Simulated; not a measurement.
Input:

Input:
```yaml
crystal:
  periodic: [false, false, false]
  atoms:
    - {symbol: S, position_ang: [-1.44360812, 0.15959318, -0.05222813]}
    - {symbol: C, position_ang: [-0.01962071, -0.51747284, 0.34082861]}
    - {symbol: S, position_ang: [1.45096589, 0.03445914, -0.07558259]}
basis:
  gaussian:
    orbitals: def2-TZVP
hamiltonian:
  xc: b3lyp
  dispersion: d3bj
magnetization: {spin_polarized: true, initial_magnetization: 2}
phonons: {temperatures: {t_min: 298.15, t_max: 298.15, t_step: 100}}
```

### Question
Predict the final energy of CS2 in this bent triplet state, an excited state (the ground state is the linear singlet).

### Answer
-834.47322 Eh (B3LYP-D3(BJ)/def2-TZVP). The basis has 105 functions.
